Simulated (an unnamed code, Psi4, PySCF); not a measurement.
Complex: HCl (SMILES Cl) (first 2 atoms) with HCl (SMILES Cl); geometry from B3LYP-D3(BJ)/def2-TZVP.
(charge 0, multiplicity 1):
```xyz
4

Cl     0.162     0.470     0.070
H     -0.610    -0.446    -0.393
Cl    -0.692    -0.985     3.417
H     -0.272    -0.339     2.384
```

Counterpoise-corrected where a basis set is named; no monomer relaxation. Rows marked so take none.

Cores are frozen in the correlated methods. CBS: X⁻³ extrapolation of the correlation energy, Hartree–Fock from the larger set. Rows in 3-21G carry no dispersion term and start afresh at each structure.

Run with the unnamed code; Psi4 for SAPT; PySCF for 3-21G rows, the dispersion terms.

```csv
level,interaction energy (kcal/mol)
BLYP/def2-TZVPPD,-0.92
B3LYP/3-21G (no counterpoise),-2.94
B3LYP/def2-TZVPPD,-1.17
CAM-B3LYP/def2-TZVPPD,-1.54
CAM-B3LYP-D3(BJ)/def2-TZVPPD,-2.15
B2PLYP-D4/def2-TZVPPD,-1.87
"MP2/CBS(aug-cc-pV(T+d)Z, aug-cc-pV(Q+d)Z)",-2.29
CCSD(T)/aug-cc-pV(D+d)Z,(withheld)
SAPT0/jun-cc-pV(D+d)Z,-1.18
```

Question: What belongs in the gaps?

Answer: 
- CCSD(T)/aug-cc-pV(D+d)Z, interaction energy (kcal/mol): -1.30
